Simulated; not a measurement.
fcc Pd, treated with r²SCAN (PAW).

Settings: plane-wave cutoff 600 eV, 28×28×28 k mesh, Fermi–Dirac smearing of 0.041 eV (set automatically), scalar-relativistic PAW data made under PBE.

Computed at the level's own relaxed cell.

Hill averages of the elastic tensor: K = 184.5 GPa, G = 39.5 GPa. Volume 14.925 Å³/atom, mean atomic mass 106.420 u.

Q: Work out the density, the sound velocities of a polycrystal and the elastic Debye temperature, and Pugh's ratio at this level.

A: ρ = 1.66054 × 106.420/14.925 = 11.840 g/cm³. v_l = √[(K + 4G/3)/ρ] = 4.476 km/s and v_t = √(G/ρ) = 1.827 km/s. The mean follows from 3/v_m³ = 1/v_l³ + 2/v_t³: v_m = 2.068 km/s. Θ_D = (ħ/k_B) v_m (6π²/V)^(1/3) = 76.38 K Å s/km × 2.068 × 1.5831 Å⁻¹ = 250 K, counting all atoms of the cell. K/G = 4.67, to be set beside Pugh's rough bound of 1.75 between brittle and ductile metals.
